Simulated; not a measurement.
The input, for the program:

```yaml
crystal:
  periodic: [false, false, false]
  atoms:
    - {symbol: B, position_ang: [0.000000, 0.000000, 2.771994]}
    - {symbol: Al, position_ang: [0.000000, 0.000000, -1.396016]}
    - {symbol: H, position_ang: [0.000000, 2.182164, 3.818996]}
    - {symbol: H, position_ang: [0.000000, -2.182164, 3.818996]}
basis:
  gaussian: {orbitals: 6-31G}
magnetization: {spin_polarized: false, initial_magnetization: 2}
correlation: {method: bccd, electrons: outside_noble_gas}
accuracy: high
scf: {omitted_lower_state_checks: [cluster_reference]}
```

```sh
$ dft run in.yaml --threads 1 --pin off --events-out ev --progress --plain --max-ram 2393MiB
```

The program prints:

```
these checks for a lower state are left out or cut short: cluster_reference
564 factors; integrals over basis functions are off by at most 3.3e-9 eV
mean field evaluation 1: about -7272.7868 eV, gradient 8.1e0 eV
mean field evaluation 2: about -7272.7881 eV, gradient 8.0e0 eV
mean field evaluation 4: about -7273.7584 eV, gradient 1.5e0 eV
mean field evaluation 8: about -7273.8262 eV, gradient 4.1e-4 eV
mean field evaluation 16: about -7273.8262 eV, gradient 9.0e-5 eV
mean field evaluation 32: about -7274.6297 eV, gradient 2.7e-1 eV
mean field evaluation 64: about -7273.7324 eV, gradient 1.3e-4 eV
mean field evaluation 96: about -7273.7265 eV, gradient 1.3e0 eV
mean field evaluation 128: about -7274.6075 eV, gradient 2.6e-1 eV
mean field evaluation 160: about -7274.5128 eV, gradient 1.3e0 eV
...
mean field -7274.63390790 eV, -267.3378651913 hartree, gradient 6.0e-8 eV, S^2 2.000000; 24 other end points of the search recorded, 0 dependent functions left out
6 core orbitals not correlated: weight in the atoms' cores, before any rotation towards them, 1.000 or more for the frozen orbitals, at most 0.000 for the correlated occupied ones
reference -7274.63390790 eV, -267.3378651913 hartree; 5, 3 occupied and 15, 17 virtual orbitals, 564 factors
second order -2.04003511 eV of doubles, -0.01293211 eV of singles
...
cycle 118  -3.72355126 eV  change   4.1e-10 eV  update  7.8e-10
cycle 119  -3.72355126 eV  change   3.2e-10 eV  update  6.9e-10
cycle 120  -3.72355126 eV  change   2.4e-10 eV  update  6.2e-10
cycle 121  -3.72355126 eV  change   2.7e-10 eV  update  5.7e-10
cycle 122  -3.72355126 eV  change   2.4e-10 eV  update  5.3e-10
cycle 123  -3.72355126 eV  change   1.8e-10 eV  update  4.9e-10
cycle 124  -3.72355126 eV  change   4.9e-11 eV  update  4.5e-10
cycle 125  -3.72355126 eV  change  -9.2e-11 eV  update  4.2e-10
cycle 126  -3.72355126 eV  change  -1.5e-10 eV  update  4.0e-10
cycle 127  -3.72355126 eV  change  -1.5e-10 eV  update  3.7e-10
WARN: the results are in doubt because among natural orbitals full CI differs from the method by -0.089 eV
Total energy: -7278.35745916 eV, -267.4747031763 hartree
In doubt: among natural orbitals full CI differs from the method by -0.089 eV
Checks for a lower state left out: cluster_reference
```

The singles that turn the determinant into the Brueckner one have T1 = 0.199.

Ran on 1 thread of Arm Neoverse V1, shared host: 2.6 s wall, 0.16 GiB peak host memory.
